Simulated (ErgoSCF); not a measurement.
# AlH2F (SMILES [H][Al]([H])[F]): UPBE/DunningDZ

What is the energy change on altering one bond length of AlH2F at UPBE/DunningDZ? 

The results are computed with ErgoSCF 3.8.

6 further runs of the same task are left out: 2 that didn't finish, 4 set aside as unsound or not needed.

### Step 1. The system as given

AlH2F: 4 atoms, total charge 0, spin state singlet. SMILES: `[H][Al]([H])[F]`. Geometry: a GFN2-xTB relaxation, a rough one for these elements and not checked as a minimum.

Bond lengths: Al1–F4 1.642 Å, Al1–H2 1.528 Å, Al1–H3 1.528 Å. Angles: H2–Al1–F4 119.2°, H3–Al1–F4 119.2°, H2–Al1–H3 121.7°.

### Step 2. A single-point energy at UPBE/DunningDZ

molecule.xyz reads:

```xyz
4

Al     0.019600     0.032680     0.000940
H      1.546910    -0.017870     0.014080
H     -0.738990     1.358820    -0.019420
F     -0.827520    -1.373630     0.004400
```

The run is started by

```console
$ ergo -m molecule.xyz -e 'set_nthreads(1)' -e 'XC.type = "Turbo"' -e 'scf.convergence_threshold = 1e-06' -e 'basis = "DunningDZ"' -e 'scf.starting_guess_disturbance = 0.1' -e 'scf.force_unrestricted = 1' -e 'tmpdir = "."' -e 'scf.max_number_of_iterations = 80' -e 'scf.output_mulliken_pop = 1' -e 'run "PBE"'
```

Standard output:

```text
[...]
INDF Weighted mixed functional:
[...]
INSC Energy   1 =       -254.93161194637
[...]
INDE PURIFICATION CONVERGED after 53 iterations
[...]
INDE PURIFICATION CONVERGED after 51 iterations
[...]
INDE PURIFICATION CONVERGED after 41 iterations
[...]
INDE E(LUMO) - E(HOMO) <=          0.25014207858 =          6.80671274906 eV
[...]
INSC Energy  25 =       -343.26040269757  ( diff     -0.000000000007503 )
[...]
RESC CONVERGED after  25 iterations.
RESC FINAL ENERGY:       -343.26040269757
RESC FINAL <S2> =          0.00000000001
[...]
INSC SCF: dipole_moment_x [atomic units] =       0.31580657
INSC SCF: dipole_moment_y [atomic units] =       0.52464369
INSC SCF: dipole_moment_z [atomic units] =       0.00131514
[...]
```

Wall time 10 s (1 thread of Intel Xeon at 2.50GHz (Skylake/Cascade Lake), shared host); peak memory 0.27 GiB.

### Step 3. The distorted shape

mol.xyz reads:

```xyz
4
AlFH2
Al     0.095456    -0.099929     0.002976
H      1.622766    -0.150479     0.016116
H     -0.738990     1.358820    -0.019420
F     -0.751664    -1.506239     0.006436
```

The run is started by

```console
$ ergo -m mol.xyz -e 'set_nthreads("env")' -e 'scf.force_unrestricted = 1' -e 'scf.starting_guess_disturbance = 0.1' -e 'XC.type = "Turbo"' -e 'scf.max_number_of_iterations = 80' -e 'scf.convergence_threshold = 1e-06' -e 'spin_polarization = 0' -e 'tmpdir = "."' -e 'basis = "DunningDZ"' -e 'charge = 0' -e 'scf.output_mulliken_pop = 1' -e 'run "PBE"'
```

Standard output:

```text
[...]
INDF Weighted mixed functional:
[...]
INSC Energy   1 =       -254.84747218240
[...]
INDE PURIFICATION CONVERGED after 54 iterations
[...]
INDE PURIFICATION CONVERGED after 53 iterations
[...]
INDE PURIFICATION CONVERGED after 43 iterations
[...]
INDE E(LUMO) - E(HOMO) <=          0.26351624201 =          7.17064227770 eV
[...]
INSC Energy  25 =       -343.25982382062  ( diff     -0.000000000010232 )
[...]
RESC CONVERGED after  25 iterations.
RESC FINAL ENERGY:       -343.25982382062
RESC FINAL <S2> =          0.00000000002
[...]
INSC SCF: dipole_moment_x [atomic units] =       0.37263787
INSC SCF: dipole_moment_y [atomic units] =       0.44431425
INSC SCF: dipole_moment_z [atomic units] =       0.00253439
[...]
```

Wall time 10 s (1 thread of Intel Xeon at 2.50GHz (Skylake/Cascade Lake), shared host); peak memory 0.27 GiB.

### Step 4. Outcome

Level: UPBE/DunningDZ.

| quantity | value |
| --- | --- |
| first shape: total energy | -343.26040 Eh |
| first shape: dipole moment | 1.56 D |
| distorted shape: total energy | -343.25982 Eh |
| distorted shape: dipole moment | 1.47 D |
| energy change with the Al1–H3 bond stretched from 1.528 to 1.681 Å | 0.016 eV |

**Reading.** With the Al1–H3 bond stretched from 1.528 to 1.681 Å the energy rises by 0.02 eV (0.4 kcal/mol). The first shape isn't relaxed at this level, so the change isn't measured from a minimum. Mulliken charges (first shape) run from -0.54 on F4 to +0.91 on Al1.
